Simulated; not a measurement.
# Wurtzite CdSe: smallest direct gap on the k points sampled by level of theory

No measured value is used here.

```tsv
level (code)	value (eV)	cell (Å³/atom)
LDA	0.39	28.19
LDA+SOC	0.27	28.19
BLYP	0.59	28.19
PBE	(withheld)	28.19
PBEsol	0.54	28.19
revPBE	0.61	30.69
PBE-D4	(withheld)	28.58
PBEsol-D3(BJ)	0.60	27.25
r²SCAN+SOC	(withheld)	28.19
r²SCAN-D4	(withheld)	28.54
r²SCAN+rVV10	1.09	28.41
PBE0+SOC	2.07	28.19
```

Problem. Some entries are withheld; supply them.

Solution. 
- PBE, value (eV): 0.67
- PBE-D4, value (eV): 0.63
- r²SCAN+SOC, value (eV): 1.05
- r²SCAN-D4, value (eV): 1.13

Computed values are for a static lattice. Levels without +SOC have no spin–orbit coupling; where heavier elements are present it shifts gaps, mostly down, and can invert bands.  Values are at the measured cell (atoms relaxed with PBEsol); revPBE at the level's own relaxed cell; PBE-D4 at the level's own relaxed cell; PBEsol-D3(BJ) at the level's own equilibrium cell; r²SCAN-D4 at the level's own relaxed cell; r²SCAN+rVV10 at the level's own relaxed cell. Cutoffs and k meshes differ between the levels. The program's density-functional and Hartree–Fock values are scalar-relativistic unless marked +SOC, with PAW data made under PBE.
